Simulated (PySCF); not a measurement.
# C2H2O (ethenone) at CCSD(T)/aug-cc-pVDZ

What is the vertical ionisation energy of C2H2O (ethenone) at CCSD(T)/aug-cc-pVDZ? 

The calculation is run with PySCF 2.14.0.

1 further run of the same task is left out (set aside as unsound or not needed).

### Step 1. The system as given

C2H2O: 5 atoms, total charge 0, spin state singlet. SMILES: `C=C=O`. Geometry: relaxed at PBE0-D4/def2-TZVP.

Bond lengths: C1–C2 1.307 Å, C2–O3 1.156 Å, C1–H4 1.080 Å, C1–H5 1.080 Å. Angles: C1–C2–O3 180.0°, C2–C1–H4 119.5°, C2–C1–H5 119.5°, H4–C1–H5 121.1°.

### Step 2. A single-point energy at CCSD(T)/aug-cc-pVDZ

calc.py reads:

```python
from pyscf import gto, cc

system = gto.Mole()
system.atom = '''
C       -0.361800       0.279000      -0.270700
C        0.535300      -0.429800       0.362500
O        1.329000      -1.057000       0.922700
H       -1.204100      -0.217300      -0.729100
H       -0.248500       1.351400      -0.326800
'''
system.basis = 'aug-cc-pvdz'
system.verbose = 3
system.charge = 0
system.spin = 0
system.max_memory = 1860
system.build()

hf = system.RHF()
hf.conv_tol = 1e-10
hf.kernel()
if not hf.converged:
    hf = hf.newton().run(hf.mo_coeff, hf.mo_occ)

mycc = cc.CCSD(hf, frozen=3)
mycc.kernel()
e_t = mycc.ccsd_t()
e_final = mycc.e_tot + e_t
print('E = %.10f Eh' % e_final)
```

On the command line:

```sh
$ OMP_NUM_THREADS=1 python calc.py
```

The program printed:

```text
converged SCF energy = -151.748712082159
E(CCSD) = -152.2171360438768  E_corr = -0.4684239617178014
CCSD(T) correction = -0.0193709199166152
E = -152.2365069638 Eh
```

Wall time 19 s (1 thread of Arm Neoverse V2, shared host); peak memory 0.41 GiB.

### Step 3. The doublet cation at the same level

calc.py reads:

```python
from pyscf import gto, cc

molecule = gto.M(
    atom='''
C     -0.683703     0.527234    -0.511549
C      1.011570    -0.812204     0.685026
O      2.511446    -1.997441     1.743650
H     -2.275419    -0.410637    -1.377799
H     -0.469597     2.553776    -0.617562
''',
    basis='aug-cc-pvdz',
    spin=1,
    unit='bohr',
    max_memory=1860,
    verbose=3,
    charge=1,
)

mf = molecule.UHF()
mf.conv_tol = 1e-10
mf.kernel()
if not mf.converged:
    mf = mf.newton().run(mf.mo_coeff, mf.mo_occ)

mycc = cc.CCSD(mf, frozen=3)
mycc.kernel()
e_t = mycc.ccsd_t()
e_tot = mycc.e_tot + e_t
print(f'total energy: {e_tot:.8f} hartree')
```

On the command line:

```sh
$ OMP_NUM_THREADS=1 python calc.py
```

The program printed:

```text
converged SCF energy = -151.433851593634  <S^2> = 0.83497884  2S+1 = 2.0832464
E(UCCSD) = -151.868356451117  E_corr = -0.434504857482614
UCCSD(T) correction = -0.0170840046336042
total energy: -151.88544046 hartree
```

Run time: 92 s. Hardware: 1 thread of Arm Neoverse V2, shared host; peak memory 2.3 GiB.

### Step 4. Results

At CCSD(T)/aug-cc-pVDZ, 3 core orbitals frozen:

```
                                                                  quantity          value
                                               singlet C2H2O: total energy  -152.23651 Eh
                       singlet C2H2O: dipole moment (Hartree–Fock density)         1.77 D
                        singlet C2H2O: HOMO energy (Hartree–Fock orbitals)       -9.98 eV
                        singlet C2H2O: LUMO energy (Hartree–Fock orbitals)        0.93 eV
                      singlet C2H2O: HOMO–LUMO gap (Hartree–Fock orbitals)       10.91 eV
                singlet C2H2O: correlation energy (3 core orbitals frozen)     -487.8 mEh
                                             singlet C2H2O: (T) correction     -19.37 mEh
                                              singlet C2H2O: T1 diagnostic          0.017
                                              doublet cation: total energy  -151.88544 Eh
doublet cation: HOMO energy (Hartree–Fock orbitals) (highest over α and β)      -20.37 eV
 doublet cation: LUMO energy (Hartree–Fock orbitals) (lowest over α and β)       -7.31 eV
               doublet cation: correlation energy (3 core orbitals frozen)     -451.6 mEh
                                            doublet cation: (T) correction     -17.08 mEh
                         doublet cation: ⟨S²⟩ of the reference determinant          0.835
                                             doublet cation: T1 diagnostic          0.028
                        vertical ionisation energy (to the doublet cation)       9.553 eV
```

In words: Removing an electron at fixed nuclei costs 9.55 eV (220 kcal/mol). Mulliken charges (singlet C2H2O) of the mean-field density run from -0.43 on O3 to +0.68 on C1; in a basis this large or diffuse they mean little. The triples (singlet C2H2O) make up 4.0 % of the correlation energy. The triples (doublet cation) make up 3.8 % of the correlation energy.
